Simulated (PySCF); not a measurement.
**C2H6S2 (1,2-ethanedithiol) at 6 levels**

Aim: a comparison of 6 runs (BHLYP/cc-pVDZ, BLYP/cc-pVDZ, M06-L/cc-pVDZ, PBE/cc-pVDZ, PBE0/cc-pVDZ, revPBE/cc-pVDZ) of C2H6S2 (1,2-ethanedithiol). The job is set up through a Python script.

The calculation is run with PySCF 2.14.0.

3 further runs of the same task are left out: 3 set aside as unsound or not needed.

### 1 The molecule

C2H6S2 has 10 atoms, charge 0, and is taken as a singlet. As SMILES, `SCCS`. The S4–H10 distance was set to 2.955 Å, away from the relaxed value. At this shape a bond of the SMILES string is far longer than usual.

Bond lengths: S1–C2 1.819 Å, C2–C3 1.514 Å, C3–S4 1.810 Å, S1–H5 1.342 Å, C2–H6 1.092 Å, C2–H7 1.093 Å, C3–H8 1.092 Å, C3–H9 1.092 Å. Some angles: S1–C2–C3 110.7°, C2–C3–S4 114.4°, S1–C2–H6 108.8°, S1–C2–H7 109.6°, C3–C2–H6 109.2°, C3–C2–H7 110.3°, C2–S1–H5 95.6°, C2–C3–H8 110.2°, C2–C3–H9 110.1°, S4–C3–H8 104.5°.

### 2 A single-point energy at BHLYP/cc-pVDZ (run 1)

Input file calc.py:

```python
from pyscf import gto, dft

mol = gto.Mole()
mol.atom = '''
S   -2.497252  -0.678120  -1.057976
C   -1.407882  -0.488680   0.386304
C   -0.834802  -1.826030   0.804194
S    0.055048  -2.700760  -0.506576
H   -3.297422   0.356550  -0.756016
H   -1.988562  -0.073620   1.212534
H   -0.602642   0.210800   0.149554
H   -1.638892  -2.507790   1.089654
H   -0.180412  -1.699750   1.669474
H    2.142980  -0.651680  -0.927040
'''
mol.max_memory = 1860
mol.charge = 0
mol.verbose = 3
mol.basis = 'cc-pvdz'
mol.build()

calc0 = dft.RKS(mol, xc='bhandhlyp')
calc0.grids.level = 5
calc0.conv_tol = 1e-10
calc0.kernel()
if not calc0.converged:
    calc0 = calc0.newton().run(calc0.mo_coeff, calc0.mo_occ)

e_tot = calc0.e_tot
print('Final energy', e_tot)
```

Run with:

```
$ OMP_NUM_THREADS=1 python calc.py
```

Output:

```text
converged SCF energy = -875.956182438625
Final energy -875.9561824386249
```

Wall time 57 s (1 thread of Intel Xeon at 2.70GHz, shared host); peak memory 0.48 GiB.

### 3 The energy at BLYP/cc-pVDZ (run 2)

Input file run.py:

```python
from pyscf import gto, dft

system = gto.M(
    atom='''
S       -2.497252      -0.678120      -1.057976
C       -1.407882      -0.488680       0.386304
C       -0.834802      -1.826030       0.804194
S        0.055048      -2.700760      -0.506576
H       -3.297422       0.356550      -0.756016
H       -1.988562      -0.073620       1.212534
H       -0.602642       0.210800       0.149554
H       -1.638892      -2.507790       1.089654
H       -0.180412      -1.699750       1.669474
H        2.142980      -0.651680      -0.927040
''',
    max_memory=1860,
    basis='cc-pvdz',
    spin=0,
    verbose=4,
)

mf = dft.RKS(system)
mf.xc = 'blyp'
mf.grids.level = 5
mf.conv_tol = 1e-10
mf.kernel()
if not mf.converged:
    mf = mf.newton().run(mf.mo_coeff, mf.mo_occ)

e_tot = mf.e_tot
print('E = %.10f Eh' % e_tot)
```

Run with:

```
$ OMP_NUM_THREADS=1 python run.py
```

Output:

```text
PySCF version 2.14.0

[... 108 lines left out ...]
SCF not converged.
SCF energy = -875.987922367883
[... 55 lines left out ...]
converged SCF energy = -875.987922371549
E = -875.9879223715 Eh
```

Run time: 95 s. Hardware: 1 thread of Intel Xeon at 2.70GHz, shared host; peak memory 0.61 GiB.

Runs 3 to 5 aren't shown in full; the table further down has their settings and results.

### 4 A single-point energy at revPBE/cc-pVDZ (run 6)

Input file run.py:

```python
from pyscf import gto, dft

system = gto.M(
    atom=[
    ('S', (-2.497252, -0.678120, -1.057976)),
    ('C', (-1.407882, -0.488680, 0.386304)),
    ('C', (-0.834802, -1.826030, 0.804194)),
    ('S', (0.055048, -2.700760, -0.506576)),
    ('H', (-3.297422, 0.356550, -0.756016)),
    ('H', (-1.988562, -0.073620, 1.212534)),
    ('H', (-0.602642, 0.210800, 0.149554)),
    ('H', (-1.638892, -2.507790, 1.089654)),
    ('H', (-0.180412, -1.699750, 1.669474)),
    ('H', (2.142980, -0.651680, -0.927040)),
],
    spin=0,
    verbose=3,
    basis='cc-pvdz',
    max_memory=1860,
)

mf = dft.RKS(system)
mf.xc = 'revpbe'
mf.conv_tol = 1e-10
mf.grids.level = 5
mf.kernel()
if not mf.converged:
    mf = mf.newton().run(mf.mo_coeff, mf.mo_occ)

e_tot = mf.e_tot
print('E = %.10f Eh' % e_tot)
```

Run with:

```
$ OMP_NUM_THREADS=1 python run.py
```

Output:

```text
SCF not converged.
SCF energy = -875.881569593622
converged SCF energy = -875.881569595117
E = -875.8815695951 Eh
```

It took 79 s on 1 thread of Intel Xeon at 2.70GHz, shared host; peak memory 0.61 GiB.

### 5 Overview of the runs

```tsv
run	level	energy (Eh)	dipole moment (D)	HOMO energy (eV)	LUMO energy (eV)	wall time
1	BHLYP/cc-pVDZ	-875.956182	2.90	-7.85	-4.15	57 s
2	BLYP/cc-pVDZ	-875.987922	3.09	-5.30	-5.13	95 s
3	M06-L/cc-pVDZ	-876.026669	3.28	-5.78	-5.50	84 s
4	PBE/cc-pVDZ	-875.591036	3.14	-5.45	-5.28	72 s
5	PBE0/cc-pVDZ	-875.655171	2.98	-6.73	-4.88	46 s
6	revPBE/cc-pVDZ	-875.881570	3.16	-5.44	-5.27	79 s
```

### 6 Outcome

| quantity | value |
| --- | --- |
| run 6: total energy | -875.88157 Eh |
| run 6: dipole moment | 3.16 D |
| run 6: HOMO energy | -5.44 eV |
| run 6: LUMO energy | -5.27 eV |
| run 6: HOMO–LUMO gap | 0.17 eV |

What this shows: The dipole moment (its size) runs from 2.90 D (BHLYP/cc-pVDZ) to 3.28 D (M06-L/cc-pVDZ). The HOMO–LUMO gap runs from 0.17 eV (revPBE/cc-pVDZ) to 3.70 eV (BHLYP/cc-pVDZ). Totals of different functionals can't be ranked against each other. In runs 1, 2, 3, 4, 5, 6 a closed-shell determinant meets a far-stretched bond, which it describes badly. All runs together took 7.2 min, the longest 95 s.
